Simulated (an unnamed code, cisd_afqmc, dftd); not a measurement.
Species: C₃H₆, charge 0, singlet. C3H6 (prop-1-ene, SMILES C=CC).
B3LYP-D3(BJ)/def2-TZVP minimum from the unnamed code:
```
C
C 1 1.3267
H 2 1.0824 1 121.67
H 2 1.0845 3 116.84 1 180.00
H 1 1.0871 2 118.81 3 0.00
C 1 1.4957 5 116.00 2 180.00
H 6 1.0909 1 111.47 5 -180.00
H 6 1.0939 7 108.29 1 -122.37
H 6 1.0939 7 108.29 8 -115.25
```
Charge 0, spin multiplicity 1.

Wanted: enthalpy of formation at 298 K (by atomisation, with harmonic B3LYP-D3(BJ) thermal terms and the atoms' measured values of the G2/97 table; no spin-orbit terms), in kJ/mol. Radicals and triplets start from unrestricted determinants; spin-orbit coupling is neglected. Cores are frozen in correlated methods. Rows without X2C or -DK are non-relativistic. AFQMC/CISD: phaseless, guided by CISD from CCSD amplitudes; bars are statistical, one sigma. Outlying blocks are dropped, and bars are widened where a walk drifts. Over all cases where full CI ran beside it in this data, AFQMC minus full CI had a median of +0.1 mEh and passed +0.4 mEh in a tenth of the cases. CBS(X,Y): correlation extrapolated as X^-3, Hartree-Fock from the larger set. A bracket is a step between two methods taken in the basis named. Functionals run without relativity, which enters their misses. Double hybrids freeze cores in their MP2 part. 'core' is core correlation in cc-pwCVTZ, 'X2C' scalar relativity in cc-pVTZ-DK, both at CCSD(T). For partners of very few electrons the exact lower level stands in for a higher one.

Measured: 4.9 kcal/mol, 20.4 kJ/mol (Active Thermochemical Tables 1.112 (ions: stationary electron), as tabulated in the package chemicals); atomic spin-orbit terms, which the calculations lack, would raise the computed values.

| level | program | enthalpy of formation at 298 K (kJ/mol) | error against that value |
|---|---|---|---|
| r2SCAN-D4/def2-TZVPD | unnamed code + dftd4 | 22.9 | 2.5 |
| CAM-B3LYP-D4/def2-TZVPD | unnamed code + dftd4 | 10.2 | -10.2 |
| B2GP-PLYP-D4/def2-TZVPD | unnamed code + dftd4 | 67.2 | 46.8 |
| CCSD/cc-pVQZ | unnamed code | 104.0 | 83.6 |
| CCSDT(Q)/cc-pVDZ | unnamed code | 261.9 | 241.5 |
| AFQMC/CISD/cc-pVDZ | cisd_afqmc | 263.3 ± 1.3 | 242.9 |
| CCSD(T)/CBS(cc-pVTZ,cc-pVQZ) + [CCSDT(Q) - CCSD(T)]/cc-pVDZ + core + X2C | unnamed code | 15.8 | -4.6 |
